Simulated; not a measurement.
`CC1=CSC1` → `C/C=C1\CS1`  (isomerisation)

Isolated molecules relaxed with PBE0-D4/def2-TZVP; ΔE leaves out vibrations. CCSD(T)/CBS adds triple-zeta CCSD(T) − MP2 to the extrapolated MP2 energy (def2 sets, frozen cores). DFT in def2-TZVPP.

| level | ΔE (kcal/mol) | difference from CCSD(T)/CBS |
| --- | --- | --- |
| LDA (SPW92) | 5.5 | -0.6 |
| PBE-D4 | 3.8 | -2.3 |
| BHLYP-D4 | 5.0 | -1.1 |
| ωB97X-V | 5.8 | -0.3 |
| PBE | 3.5 | -2.6 |
| revPBE | 2.8 | -3.3 |
| r2SCANh | 3.5 | -2.6 |
| HF/def2-QZVPP | 5.6 | -0.5 |
| MP2/def2-QZVPP | 5.6 | -0.5 |
| SCS-MP2/def2-QZVPP | 5.8 | -0.3 |
| CCSD(T)/CBS | 6.1 | 0 |

Largest T1 diagnostic among the species: 0.012.

At CCSD(T), def2-SVP lies −1.8 kcal/mol from the extrapolated value and def2-TZVPP −0.4 kcal/mol. From BLYP to BHLYP (50 % exact exchange), in def2-TZVPP and without D4, ΔE moves by +2.7 kcal/mol.

CCSD(T)/CBS has its own doubt, a few kJ/mol and more with outer-core shells, so smaller differences from it don't rank the levels.

Wall-clock times of runs on species here (11 atoms): PBE-D4/def2-TZVPP single point (2 runs), 1.1 to 3.5 s each; PBE0-D4/def2-TZVP vibrational analysis (2 runs), 61 s to 2.4 min each. They ran on 4 threads of AMD EPYC 9R45 or Arm Neoverse V1. The hosts were shared with other jobs. The program was a development build.
